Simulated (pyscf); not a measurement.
A first-order saddle from PySCF, ωB97X-D3(BJ)/def2-SVP:

```xyz
11

As    -0.5941    -1.1741    -0.0715
Ge     0.5250     0.6091     1.0823
H     -1.7449    -0.6655    -1.4073
H     -1.6125    -1.4407     1.0188
H      1.3523    -0.0047     2.2250
H     -0.4493     1.6463     1.6664
H      1.4564     1.2893     0.0721
Ga    -2.1131     0.9184    -0.7794
H     -2.5047    -0.1145    -2.0782
H     -3.2906     0.9605     0.2223
H     -1.0996     1.9628    -1.3148
```

Surface: singlet, charge 0. Lowest wavenumbers (cm⁻¹): 1273i, 79, 129, 184, 208.

### Question
Which two sides does it connect, and which bonds change?

### Answer
H₃Ge–AsH₂ + GaH₃ ⇌ H₂Ga–AsH–GeH₃ + H₂, a four-centre exchange read from left to right: As–H, Ga–H broken and As–Ga, H–H formed. At ωB97M-D3(BJ)/def2-TZVP it lies +18.9 kcal/mol from the left side and +29.4 kcal/mol from the right (each side as separated species at their lowest minima found). On the reactant side the descent ends in a complex, 6.7 kcal/mol under the separated species and 19.6 kcal/mol under the saddle at ωB97X-D3(BJ)/def2-TZVP. On the product side the descent ends in a weak complex with H₂, with a short Ga–Ge contact inside H₂Ga–AsH–GeH₃, 1.6 kcal/mol under the separated species and 33.0 kcal/mol under the saddle at ωB97X-D3(BJ)/def2-TZVP. At the saddle there is also a short Ga–H contact that neither side keeps. At ωB97X-D3(BJ)/def2-TZVP the barrier from the zero used here is 12.9 kcal/mol. The separated H₂Ga–AsH–GeH₃ is also folded, with Ga close to Ge; this is no ordinary dative bond, as the Ge of GeH₃ has no lone pair. One saddle was located; it need not be the lowest between these sides. Elements up to Kr have no core potential and no relativistic terms here.
